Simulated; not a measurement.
hcp Li (model structure): properties by level of theory

```json
[
 {"level (code)": "LDA", "lattice constant a (Å)": "2.992", "c axis length (Å)": "4.898"},
 {"level (code)": "PBEsol", "lattice constant a (Å)": "3.058", "c axis length (Å)": "5.001"},
 {"level (code)": "PBE-D4", "lattice constant a (Å)": "3.046", "c axis length (Å)": "4.984"},
 {"level (code)": "rVV10", "lattice constant a (Å)": "3.035", "c axis length (Å)": "4.965"}
]
```

The program's density-functional and Hartree–Fock values are scalar-relativistic unless marked +SOC, with PAW data made under PBE.

Static lattice: no zero-point or thermal effects.

A model structure was made by putting elements into a prototype or built by hand; it is no filed structure, need not be a known phase, and can be a saddle point held by its symmetry.

The program is a code for electronic structure.
